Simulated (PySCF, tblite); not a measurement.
# COS: fragmentation of the cation, part 2 of 3

tblite 0.8.0 and PySCF 2.14.0. Atoms count from 0.

### 10 Single point (COS): B3LYP-D3(BJ)/def2-TZVP

Geometry: PBE0-D3(BJ)/def2-SVP.

The job: settings as JSON, then the geometry in Å.

```
{"job": {"kind": "sp", "xc": "B3LYP", "basis": "def2-TZVP", "d3": "d3bj", "grid": 2}, "charge": 0, "multiplicity": 1}
O     -1.285176     0.115596    -0.012499
C     -0.128888     0.103038    -0.008365
S      1.434642     0.086036    -0.002770
```

Output:

```text
coarse grid: 3800 points
cycle   1  E = -511.5436418162  dE =  5.206e-01  |g| = 6.682e-01  |ddm| = 1.821e+00
cycle   2  E = -511.0676979316  dE =  4.759e-01  |g| = 1.722e+00  |ddm| = 9.939e-01
cycle   3  E = -511.6121569869  dE = -5.445e-01  |g| = 2.000e-01  |ddm| = 8.136e-01
cycle   4  E = -511.6203725828  dE = -8.216e-03  |g| = 1.185e-01  |ddm| = 2.258e-01
cycle   5  E = -511.6240380717  dE = -3.665e-03  |g| = 1.764e-02  |ddm| = 7.764e-02
cycle   6  E = -511.6241066308  dE = -6.856e-05  |g| = 4.855e-03  |ddm| = 1.668e-02
cycle   7  E = -511.6241132285  dE = -6.598e-06  |g| = 1.497e-04  |ddm| = 3.532e-03
final grid: 34168 points
cycle   8  E = -511.6225259041  dE = -7.968e-06  |g| = 3.680e-03  |ddm| = 1.495e-02
cycle   9  E = -511.6225180735  dE =  7.831e-06  |g| = 7.529e-03  |ddm| = 4.343e-03
cycle  10  E = -511.6225279736  dE = -9.900e-06  |g| = 8.281e-04  |ddm| = 3.159e-03
cycle  11  E = -511.6225280558  dE = -8.216e-08  |g| = 4.578e-04  |ddm| = 7.881e-04
cycle  12  E = -511.6225281164  dE = -6.057e-08  |g| = 4.610e-05  |ddm| = 3.373e-04
cycle  13  E = -511.6225281169  dE = -5.377e-10  |g| = 8.356e-06  |ddm| = 4.208e-05
converged SCF energy = -511.6225281169
```

Wall time 1.1 s (1 thread of Arm Neoverse V1, shared host); peak memory 0.36 GiB.

### 11 Single point (COS+ (doublet)): B3LYP-D3(BJ)/def2-TZVP

Geometry: PBE0-D3(BJ)/def2-SVP, that of another charge or spin state.

The job: settings as JSON, then the geometry in Å.

```
{"job": {"kind": "sp", "xc": "B3LYP", "basis": "def2-TZVP", "d3": "d3bj", "grid": 2}, "charge": 1, "multiplicity": 2}
O     -1.285176     0.115596    -0.012499
C     -0.128888     0.103038    -0.008365
S      1.434642     0.086036    -0.002770
```

Output:

```text
final grid: 34168 points
cycle   1  E = -511.1905818666  dE = -1.711e-02  |g| = 1.893e-01  |ddm| = 4.792e-01
cycle   2  E = -511.1559822257  dE =  3.460e-02  |g| = 3.344e-01  |ddm| = 3.880e-01
cycle   3  E = -511.2036445933  dE = -4.766e-02  |g| = 1.099e-01  |ddm| = 2.297e-01
cycle   4  E = -511.2076021080  dE = -3.958e-03  |g| = 1.979e-02  |ddm| = 5.528e-02
cycle   5  E = -511.2077505100  dE = -1.484e-04  |g| = 7.876e-03  |ddm| = 1.444e-02
cycle   6  E = -511.2077933688  dE = -4.286e-05  |g| = 2.050e-03  |ddm| = 6.921e-03
cycle   7  E = -511.2077990937  dE = -5.725e-06  |g| = 6.298e-04  |ddm| = 2.969e-03
cycle   8  E = -511.2077999712  dE = -8.775e-07  |g| = 2.278e-04  |ddm| = 1.202e-03
cycle   9  E = -511.2078001163  dE = -1.451e-07  |g| = 1.027e-04  |ddm| = 5.995e-04
cycle  10  E = -511.2078001294  dE = -1.312e-08  |g| = 9.840e-06  |ddm| = 2.041e-04
cycle  11  E = -511.2078001296  dE = -1.754e-10  |g| = 2.439e-06  |ddm| = 2.117e-05
converged SCF energy = -511.2078001296
```

It took 2.1 s on 1 thread of Arm Neoverse V1, shared host; peak memory 0.36 GiB.

### 12 Single point (COS): B3LYP-D3(BJ)/def2-TZVP

Geometry: PBE0-D3(BJ)/def2-SVP, that of another charge or spin state.

The job: settings as JSON, then the geometry in Å.

```
{"job": {"kind": "sp", "xc": "B3LYP", "basis": "def2-TZVP", "d3": "d3bj", "grid": 2}, "charge": 0, "multiplicity": 1}
O     -1.284203     0.114756    -0.025367
C     -0.154041     0.101115    -0.016893
S      1.478534     0.081416    -0.004646
```

Output:

```text
coarse grid: 3800 points
cycle   1  E = -511.5377600987  dE =  4.892e-01  |g| = 6.692e-01  |ddm| = 1.801e+00
cycle   2  E = -511.1611399589  dE =  3.766e-01  |g| = 1.593e+00  |ddm| = 8.988e-01
cycle   3  E = -511.6083201363  dE = -4.472e-01  |g| = 1.857e-01  |ddm| = 6.910e-01
cycle   4  E = -511.6156802783  dE = -7.360e-03  |g| = 1.103e-01  |ddm| = 2.119e-01
cycle   5  E = -511.6188456987  dE = -3.165e-03  |g| = 1.543e-02  |ddm| = 7.192e-02
cycle   6  E = -511.6188980833  dE = -5.238e-05  |g| = 4.396e-03  |ddm| = 1.444e-02
cycle   7  E = -511.6189035235  dE = -5.440e-06  |g| = 1.358e-04  |ddm| = 3.227e-03
final grid: 34168 points
cycle   8  E = -511.6179410212  dE = -8.459e-06  |g| = 3.898e-03  |ddm| = 1.489e-02
cycle   9  E = -511.6179325709  dE =  8.450e-06  |g| = 7.873e-03  |ddm| = 4.503e-03
cycle  10  E = -511.6179434001  dE = -1.083e-05  |g| = 7.085e-04  |ddm| = 3.224e-03
cycle  11  E = -511.6179434384  dE = -3.830e-08  |g| = 4.688e-04  |ddm| = 7.217e-04
cycle  12  E = -511.6179435013  dE = -6.295e-08  |g| = 5.752e-05  |ddm| = 3.550e-04
cycle  13  E = -511.6179435022  dE = -8.869e-10  |g| = 9.295e-06  |ddm| = 4.931e-05
converged SCF energy = -511.6179435022
```

Run time: 1 s. Hardware: 1 thread of Arm Neoverse V1, shared host; peak memory 0.36 GiB.

### 13 Single point (COS+ (doublet), O=C=[S+]): B3LYP-D3(BJ)/def2-TZVP

Geometry: PBE0-D3(BJ)/def2-SVP.

The job: settings as JSON, then the geometry in Å.

```
{"job": {"kind": "sp", "xc": "B3LYP", "basis": "def2-TZVP", "d3": "d3bj", "grid": 2}, "charge": 1, "multiplicity": 2}
O     -1.284203     0.114756    -0.025367
C     -0.154041     0.101115    -0.016893
S      1.478534     0.081416    -0.004646
```

Output:

```text
final grid: 34168 points
cycle   1  E = -511.1817117672  dE = -7.286e-03  |g| = 2.448e-01  |ddm| = 4.978e-01
cycle   2  E = -511.0923516224  dE =  8.936e-02  |g| = 5.174e-01  |ddm| = 4.958e-01
cycle   3  E = -511.2095130143  dE = -1.172e-01  |g| = 7.324e-02  |ddm| = 2.982e-01
cycle   4  E = -511.2110210183  dE = -1.508e-03  |g| = 2.052e-02  |ddm| = 5.194e-02
cycle   5  E = -511.2111398364  dE = -1.188e-04  |g| = 1.008e-02  |ddm| = 1.530e-02
cycle   6  E = -511.2111985372  dE = -5.870e-05  |g| = 1.596e-03  |ddm| = 7.873e-03
cycle   7  E = -511.2112013561  dE = -2.819e-06  |g| = 4.774e-04  |ddm| = 2.049e-03
cycle   8  E = -511.2112017844  dE = -4.283e-07  |g| = 1.854e-04  |ddm| = 7.557e-04
cycle   9  E = -511.2112018802  dE = -9.576e-08  |g| = 8.611e-05  |ddm| = 4.258e-04
cycle  10  E = -511.2112018930  dE = -1.285e-08  |g| = 9.942e-06  |ddm| = 1.982e-04
cycle  11  E = -511.2112018932  dE = -1.692e-10  |g| = 2.410e-06  |ddm| = 2.272e-05
converged SCF energy = -511.2112018932
```

Run time: 2.1 s. Hardware: 1 thread of Arm Neoverse V1, shared host; peak memory 0.36 GiB.

### 14 Fragmentation of the cation: B3LYP-D3(BJ)/def2-TZVP

This step combines the energies above: geometries from PBE0-D3(BJ)/def2-SVP, zero-point and thermal terms from PBE0-D3(BJ)/def2-SVP.

The job: settings as JSON, then the geometry in Å.

```
{"job": {"kind": "ms", "cap": 5, "geom": {"xc": "PBE0", "basis": "def2-SVP", "d3": "d3bj", "grid": 1}, "hess": 1, "level": {"xc": "B3LYP", "basis": "def2-TZVP", "d3": "d3bj"}}, "charge": 0, "multiplicity": 1}
O     -1.285176     0.115596    -0.012499
C     -0.128888     0.103038    -0.008365
S      1.434642     0.086036    -0.002770
```

Output:

```text
fragmentation thresholds of the radical cation, B3LYP-D3(BJ)/def2-TZVP // PBE0-D3(BJ)/def2-SVP
```

Wall time 26 s (1 thread of Arm Neoverse V1, shared host); peak memory 0.36 GiB.

In short:

| quantity | value |
| --- | --- |
| vertical ionisation | 11.29 eV |
| adiabatic ionisation | 11.17 eV |

No fragmentation channel was computed in this job.

### 15 Single point (COS): wavefunction

Geometry: PBE0-D3(BJ)/def2-SVP.

The job: settings as JSON, then the geometry in Å.

```
{"job": {"kind": "sp", "xc": "CCSD(T)", "basis": "ma-def2-TZVP", "grid": 2}, "charge": 0, "multiplicity": 1}
O     -1.285176     0.115596    -0.012499
C     -0.128888     0.103038    -0.008365
S      1.434642     0.086036    -0.002770
```

Level: wavefunction single point, frozen core, gas phase.

Output:

```text
final grid: 34168 points
cycle   1  E = -510.2377935688  dE =  6.028e-01  |g| = 6.660e-01  |ddm| = 1.539e+00
cycle   2  E = -510.2803013575  dE = -4.251e-02  |g| = 5.634e-01  |ddm| = 5.905e-01
cycle   3  E = -510.3391872909  dE = -5.889e-02  |g| = 4.708e-02  |ddm| = 2.707e-01
cycle   4  E = -510.3397828310  dE = -5.955e-04  |g| = 2.453e-02  |ddm| = 5.022e-02
cycle   5  E = -510.3399359199  dE = -1.531e-04  |g| = 5.351e-03  |ddm| = 2.173e-02
cycle   6  E = -510.3399483888  dE = -1.247e-05  |g| = 2.034e-03  |ddm| = 6.191e-03
cycle   7  E = -510.3399504781  dE = -2.089e-06  |g| = 6.034e-04  |ddm| = 3.468e-03
cycle   8  E = -510.3399507308  dE = -2.527e-07  |g| = 1.263e-04  |ddm| = 1.522e-03
cycle   9  E = -510.3399507421  dE = -1.129e-08  |g| = 2.238e-05  |ddm| = 3.330e-04
cycle  10  E = -510.3399507424  dE = -2.603e-10  |g| = 5.634e-06  |ddm| = 5.126e-05
converged SCF energy = -510.3399507424
E(HF, exact integrals) = -510.3400619353
E(MP2) = -510.8821034703
E(CCSD) = -510.8859264203
E(CCSD(T)) = -510.9170286994
T1 diagnostic = 0.0191
```

Wall time 37 s (1 thread of Arm Neoverse V1, shared host); peak memory 0.98 GiB.

### 16 Single point (COS+ (doublet)): wavefunction

Geometry: PBE0-D3(BJ)/def2-SVP, that of another charge or spin state.

The job: settings as JSON, then the geometry in Å.

```
{"job": {"kind": "sp", "xc": "CCSD(T)", "basis": "ma-def2-TZVP", "grid": 2}, "charge": 1, "multiplicity": 2}
O     -1.285176     0.115596    -0.012499
C     -0.128888     0.103038    -0.008365
S      1.434642     0.086036    -0.002770
```

With the program's defaults for keys left out, this is: wavefunction single point, frozen core, gas phase.

Output:

```text
final grid: 34168 points
cycle   1  E = -509.9586252095  dE = -3.940e-02  |g| = 9.150e-02  |ddm| = 3.274e-01
cycle   2  E = -509.9628299848  dE = -4.205e-03  |g| = 5.848e-02  |ddm| = 1.230e-01
cycle   3  E = -509.9645492266  dE = -1.719e-03  |g| = 2.872e-02  |ddm| = 3.533e-02
cycle   4  E = -509.9655115493  dE = -9.623e-04  |g| = 1.727e-02  |ddm| = 2.455e-02
cycle   5  E = -509.9664660678  dE = -9.545e-04  |g| = 1.329e-02  |ddm| = 3.178e-02
cycle   6  E = -509.9672112140  dE = -7.451e-04  |g| = 1.107e-02  |ddm| = 2.678e-02
cycle   7  E = -509.9683097839  dE = -1.099e-03  |g| = 7.172e-03  |ddm| = 5.329e-02
cycle   8  E = -509.9687456377  dE = -4.359e-04  |g| = 2.191e-03  |ddm| = 5.007e-02
cycle   9  E = -509.9687500652  dE = -4.427e-06  |g| = 1.138e-03  |ddm| = 5.023e-03
cycle  10  E = -509.9687572959  dE = -7.231e-06  |g| = 4.194e-04  |ddm| = 7.296e-03
cycle  11  E = -509.9687577804  dE = -4.844e-07  |g| = 1.856e-04  |ddm| = 1.253e-03
cycle  12  E = -509.9687579004  dE = -1.201e-07  |g| = 1.238e-04  |ddm| = 5.908e-04
cycle  13  E = -509.9687579662  dE = -6.582e-08  |g| = 8.920e-05  |ddm| = 5.684e-04
cycle  14  E = -509.9687580003  dE = -3.409e-08  |g| = 5.332e-05  |ddm| = 3.149e-04
cycle  15  E = -509.9687580134  dE = -1.307e-08  |g| = 2.121e-05  |ddm| = 2.504e-04
cycle  16  E = -509.9687580148  dE = -1.437e-09  |g| = 9.654e-06  |ddm| = 7.569e-05
converged SCF energy = -509.9687580148
E(HF, exact integrals) = -509.9688661727
E(MP2) = -510.4520983676
E(CCSD) = -510.4795274626
E(CCSD(T)) = -510.5066991784
T1 diagnostic = 0.0524
```

Wall time 3.2 min (1 thread of Arm Neoverse V1, shared host); peak memory 5.4 GiB.

### 17 Single point (COS): wavefunction

Geometry: PBE0-D3(BJ)/def2-SVP, that of another charge or spin state.

The job: settings as JSON, then the geometry in Å.

```
{"job": {"kind": "sp", "xc": "CCSD(T)", "basis": "ma-def2-TZVP", "grid": 2}, "charge": 0, "multiplicity": 1}
O     -1.284203     0.114756    -0.025367
C     -0.154041     0.101115    -0.016893
S      1.478534     0.081416    -0.004646
```

Method: wavefunction single point, frozen core, gas phase.

Output:

```text
final grid: 34168 points
cycle   1  E = -510.2311639836  dE =  5.561e-01  |g| = 6.728e-01  |ddm| = 1.536e+00
cycle   2  E = -510.2776729352  dE = -4.651e-02  |g| = 5.596e-01  |ddm| = 6.176e-01
cycle   3  E = -510.3375880124  dE = -5.992e-02  |g| = 4.563e-02  |ddm| = 2.785e-01
cycle   4  E = -510.3382459584  dE = -6.579e-04  |g| = 2.342e-02  |ddm| = 5.061e-02
cycle   5  E = -510.3383921226  dE = -1.462e-04  |g| = 5.888e-03  |ddm| = 2.153e-02
cycle   6  E = -510.3384097707  dE = -1.765e-05  |g| = 2.548e-03  |ddm| = 7.594e-03
cycle   7  E = -510.3384134113  dE = -3.641e-06  |g| = 6.853e-04  |ddm| = 4.854e-03
cycle   8  E = -510.3384138055  dE = -3.943e-07  |g| = 1.299e-04  |ddm| = 1.999e-03
cycle   9  E = -510.3384138196  dE = -1.409e-08  |g| = 3.082e-05  |ddm| = 3.733e-04
cycle  10  E = -510.3384138201  dE = -4.901e-10  |g| = 7.789e-06  |ddm| = 6.738e-05
converged SCF energy = -510.3384138201
E(HF, exact integrals) = -510.3385338785
E(MP2) = -510.8759894663
E(CCSD) = -510.8820603832
E(CCSD(T)) = -510.9126180360
T1 diagnostic = 0.0196
```

Wall time 37 s (1 thread of Arm Neoverse V1, shared host); peak memory 0.94 GiB.

### 18 Single point (COS+ (doublet), O=C=[S+]): wavefunction

Geometry: PBE0-D3(BJ)/def2-SVP.

The job: settings as JSON, then the geometry in Å.

```
{"job": {"kind": "sp", "xc": "CCSD(T)", "basis": "ma-def2-TZVP", "grid": 2}, "charge": 1, "multiplicity": 2}
O     -1.284203     0.114756    -0.025367
C     -0.154041     0.101115    -0.016893
S      1.478534     0.081416    -0.004646
```

With the program's defaults for keys left out, this is: wavefunction single point, frozen core, gas phase.

Output:

```text
final grid: 34168 points
cycle   1  E = -509.9679750820  dE = -4.051e-02  |g| = 1.007e-01  |ddm| = 3.439e-01
cycle   2  E = -509.9717582150  dE = -3.783e-03  |g| = 6.915e-02  |ddm| = 1.320e-01
cycle   3  E = -509.9736618818  dE = -1.904e-03  |g| = 2.313e-02  |ddm| = 3.737e-02
cycle   4  E = -509.9742094176  dE = -5.475e-04  |g| = 1.223e-02  |ddm| = 2.044e-02
cycle   5  E = -509.9745705327  dE = -3.611e-04  |g| = 8.086e-03  |ddm| = 2.123e-02
cycle   6  E = -509.9747634070  dE = -1.929e-04  |g| = 6.623e-03  |ddm| = 1.231e-02
cycle   7  E = -509.9750204822  dE = -2.571e-04  |g| = 5.157e-03  |ddm| = 1.956e-02
cycle   8  E = -509.9752785429  dE = -2.581e-04  |g| = 2.718e-03  |ddm| = 3.158e-02
cycle   9  E = -509.9753344565  dE = -5.591e-05  |g| = 8.736e-04  |ddm| = 1.889e-02
cycle  10  E = -509.9753370171  dE = -2.561e-06  |g| = 4.224e-04  |ddm| = 2.903e-03
cycle  11  E = -509.9753376566  dE = -6.395e-07  |g| = 2.370e-04  |ddm| = 1.520e-03
cycle  12  E = -509.9753378906  dE = -2.340e-07  |g| = 1.379e-04  |ddm| = 7.377e-04
cycle  13  E = -509.9753379769  dE = -8.625e-08  |g| = 7.820e-05  |ddm| = 4.504e-04
cycle  14  E = -509.9753380018  dE = -2.497e-08  |g| = 4.469e-05  |ddm| = 2.891e-04
cycle  15  E = -509.9753380062  dE = -4.401e-09  |g| = 1.301e-05  |ddm| = 1.420e-04
converged SCF energy = -509.9753380062
E(HF, exact integrals) = -509.9754537799
E(MP2) = -510.4648364939
E(CCSD) = -510.4845292998
E(CCSD(T)) = -510.5112260225
T1 diagnostic = 0.0384
```

Run time: 3.2 min. Hardware: 1 thread of Arm Neoverse V1, shared host; peak memory 5.4 GiB.

### 19 Fragmentation of the cation: CCSD(T)/ma-def2-TZVP

This step combines the energies above: geometries from PBE0-D3(BJ)/def2-SVP, zero-point and thermal terms from PBE0-D3(BJ)/def2-SVP.

The job: settings as JSON, then the geometry in Å.

```
{"job": {"kind": "ms", "cap": 5, "geom": {"xc": "PBE0", "basis": "def2-SVP", "d3": "d3bj", "grid": 1}, "hess": 1, "level": {"xc": "CCSD(T)", "basis": "ma-def2-TZVP"}}, "charge": 0, "multiplicity": 1}
O     -1.285176     0.115596    -0.012499
C     -0.128888     0.103038    -0.008365
S      1.434642     0.086036    -0.002770
```

Output:

```text
fragmentation thresholds of the radical cation, CCSD(T)/ma-def2-TZVP // PBE0-D3(BJ)/def2-SVP
```

It took 7.6 min on 1 thread of Arm Neoverse V1, shared host; peak memory 5.4 GiB.

Key values:

| quantity | value |
| --- | --- |
| vertical ionisation | 11.17 eV |
| adiabatic ionisation | 11.02 eV |

No fragmentation channel was computed in this job.

### 20 Single point (COS): wavefunction

Geometry: PBE0-D3(BJ)/def2-SVP.

The job: settings as JSON, then the geometry in Å.

```
{"job": {"kind": "sp", "xc": "MP2", "basis": "ma-def2-TZVP", "grid": 2}, "charge": 0, "multiplicity": 1}
O     -1.285176     0.115596    -0.012499
C     -0.128888     0.103038    -0.008365
S      1.434642     0.086036    -0.002770
```

With the program's defaults for keys left out, this is: wavefunction single point, frozen core, gas phase.

Output:

```text
final grid: 34168 points
cycle   1  E = -510.2377935688  dE =  6.028e-01  |g| = 6.660e-01  |ddm| = 1.539e+00
cycle   2  E = -510.2803013575  dE = -4.251e-02  |g| = 5.634e-01  |ddm| = 5.905e-01
cycle   3  E = -510.3391872909  dE = -5.889e-02  |g| = 4.708e-02  |ddm| = 2.707e-01
cycle   4  E = -510.3397828310  dE = -5.955e-04  |g| = 2.453e-02  |ddm| = 5.022e-02
cycle   5  E = -510.3399359199  dE = -1.531e-04  |g| = 5.351e-03  |ddm| = 2.173e-02
cycle   6  E = -510.3399483888  dE = -1.247e-05  |g| = 2.034e-03  |ddm| = 6.191e-03
cycle   7  E = -510.3399504781  dE = -2.089e-06  |g| = 6.034e-04  |ddm| = 3.468e-03
cycle   8  E = -510.3399507308  dE = -2.527e-07  |g| = 1.263e-04  |ddm| = 1.522e-03
cycle   9  E = -510.3399507421  dE = -1.129e-08  |g| = 2.238e-05  |ddm| = 3.330e-04
cycle  10  E = -510.3399507424  dE = -2.603e-10  |g| = 5.634e-06  |ddm| = 5.126e-05
converged SCF energy = -510.3399507424
E(HF, exact integrals) = -510.3400619353
E(MP2) = -510.8821035381
```

Run time: 2.2 s. Hardware: 1 thread of Arm Neoverse V1, shared host; peak memory 0.51 GiB.

[end of part 2 of 3]
